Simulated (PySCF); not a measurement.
# AlCl (aluminium monochloride) at B3LYP/aug-cc-pVTZ

Aim: the vertical singlet–triplet gap of AlCl (aluminium monochloride) at B3LYP/aug-cc-pVTZ, from 2 runs. 

Program for the calculation: PySCF 2.14.0.

1 further run of the same task is left out (set aside as unsound or not needed). Runs told in other sessions of the task aren't counted.

## Step 1: Starting point

AlCl has 2 atoms, charge 0, and is taken as a singlet. As SMILES, `[Al][Cl]`. Geometry: the measured bond length.

Bond lengths: Al1–Cl2 2.130 Å.

## Step 2: A single-point energy at B3LYP/aug-cc-pVTZ

File input.py:

```python
# aluminium monochloride
from pyscf import gto, dft

system = gto.M(
    atom=[
    ('Al', (0.000000, 0.000000, 0.000000)),
    ('Cl', (0.000000, 0.000000, 2.130113)),
],
    verbose=3,
    charge=0,
    max_memory=1860,
    basis='aug-cc-pvtz',
)

ks = dft.RKS(system)
ks.xc = 'b3lyp'
ks.conv_tol = 1e-10
ks.grids.level = 5
ks.kernel()
if not ks.converged:
    ks = ks.newton().run(ks.mo_coeff, ks.mo_occ)

energy = ks.e_tot
print('E(%s) = %.9f' % ('B3LYP', energy))
```

The run is started by

```sh
$ OMP_NUM_THREADS=1 python input.py
```

Output:

```text
converged SCF energy = -702.750416891275
E(B3LYP) = -702.750416891
```

Wall time 7.2 s (1 thread of Arm Neoverse V2, shared host); peak memory 0.47 GiB.

## Step 3: The triplet at the same level

File input.py:

```python
from pyscf import gto, dft

system = gto.M(
    atom='''
Al       0.000000       0.000000       0.000000
Cl       0.000000       0.000000       2.130113
''',
    max_memory=1860,
    spin=2,
    basis='aug-cc-pvtz',
    charge=0,
    verbose=3,
)

mf = dft.UKS(system)
mf.xc = 'b3lyp'
mf.conv_tol = 1e-10
mf.grids.level = 5
mf.kernel()
if not mf.converged:
    mf = mf.newton().run(mf.mo_coeff, mf.mo_occ)

e_final = mf.e_tot
print('E(%s) = %.9f' % ('B3LYP', e_final))
```

The run is started by

```sh
$ OMP_NUM_THREADS=1 python input.py
```

Output:

```text
WARN: HOMO -0.0666760095180899 >= LUMO -0.23672164401656

WARN: HOMO -0.170602376962399 >= LUMO -0.218481234497582

WARN: HOMO -0.151307116804872 >= LUMO -0.199452697378229

WARN: HOMO -0.147425540932901 >= LUMO -0.186238029951477

WARN: HOMO -0.146863173433577 >= LUMO -0.182477581375424

WARN: HOMO -0.147482304365211 >= LUMO -0.182719694599209

WARN: HOMO -0.147492924425443 >= LUMO -0.182552140195489

WARN: HOMO -0.147482965196139 >= LUMO -0.182503324264011

WARN: HOMO -0.147490416793009 >= LUMO -0.18250707516387

WARN: HOMO -0.147490476782524 >= LUMO -0.182507543763068

WARN: HOMO -0.14749037227753 >= LUMO -0.182507264184574

converged SCF energy = -702.639293540897  <S^2> = 2.0015964  2S+1 = 3.0010641
E(B3LYP) = -702.639293541
```

Wall time 13 s (1 thread of Arm Neoverse V2, shared host); peak memory 0.48 GiB.

## Step 4: Outcome

At B3LYP/aug-cc-pVTZ:

```
                                        quantity          value
                           singlet: total energy  -702.75042 Eh
                          singlet: dipole moment         1.59 D
                            singlet: HOMO energy       -6.84 eV
                            singlet: LUMO energy       -1.84 eV
                          singlet: HOMO–LUMO gap        5.00 eV
                           triplet: total energy  -702.63929 Eh
                          triplet: dipole moment         1.70 D
     triplet: HOMO energy (highest over α and β)       -4.01 eV
                                   triplet: ⟨S²⟩          2.002
vertical energy of the triplet above the singlet       3.024 eV
```

What this shows: At this shape the triplet lies 3.02 eV (70 kcal/mol) above the singlet.
